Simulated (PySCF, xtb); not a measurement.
C₃H₆O, SMILES O=C(C)C (connectivity only; charge and spin as stated), charge +1, multiplicity 2.

Harmonic wavenumbers (cm⁻¹) from GFN2-xTB (xtb 6.7.1) at its own minimum, in rising order: 47, 166, 351, 401, 500, 805, 814, 869, 943, 962, 982, 1278, 1297, 1319, 1321, 1367, 1385, 1837, 2963, 2968, 2973, 2975, 3045, 3049.

**Question.** What does PySCF with r2SCAN-D4/def2-SVP give at its own minimum? (An estimate is asked for; the answer gives what the named calculation found.)

**Answer.** 82, 125, 343, 369, 476, 751, 858, 928, 1017, 1054, 1057, 1266, 1301, 1381, 1383, 1408, 1426, 1622, 3026, 3032, 3135, 3141, 3210, 3210. Paired by order, the mean absolute difference is 73 cm⁻¹ and the zero-point energies are 49.5 and 50.9 kcal/mol.
